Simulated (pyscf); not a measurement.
H₃C–CH₂–SH (SMILES CCS) -> H₂C=CH–SH (SMILES C=CS) + H₂ (SMILES [H][H]), a multi-bond step (singlet surface; C–H, C–H, H–S broken, H–S, H–H formed). PySCF, gas phase, ωB97X-D3(BJ)/def2-SVP geometries. Energies in kcal/mol from the reactant's lowest minimum found.

Small-basis levels: PySCF, no dispersion term, spherical d functions. AM1 to PM7: differences of heats of formation from MOPAC, which are fitted to 298 K values and so differ in kind from electronic energies by zero-point and thermal terms. Cost: rough CPU time at the saddle relative to B3LYP/6-31G*, from one job on a shared machine.

```
level                   barrier  reaction energy        cost
----------------------  -------  ---------------  ----------
SVWN5/6-31G*               84.6            +47.4           1
B3LYP/LANL2DZ              91.9            +40.1         0.9
B3LYP/6-31G*                  …            +38.8           1
M06-2X/6-31G*             100.7            +42.0           3
PBE/def2-SVP               85.0            +38.3           2
B3LYP/def2-SVP             93.2            +37.2           1
PM7                           …             -6.2           –
ωB97M-D3(BJ)/def2-TZVP        …            +38.1           –
```

**Question.** Some entries are withheld; supply them.

**Answer.** 
- B3LYP/6-31G*, barrier: 94.6
- PM7, barrier: 73.1
- ωB97M-D3(BJ)/def2-TZVP, barrier: 98.1

Against the last row the barrier runs from -24.9 (PM7) to +2.6 kcal/mol (M06-2X/6-31G*). ωB97M-D3(BJ)/def2-TZVP has limits of its own. The same reactants have a lower exit, to H₂S + H₂C=CH₂ (barrier +74.7 kcal/mol at ωB97M-D3(BJ)/def2-TZVP, against +98.1 kcal/mol here). This is the saddle that the search found; another between the same sides may lie lower. One closed-shell reference is unstable to symmetry breaking; treat the single-reference values with care.
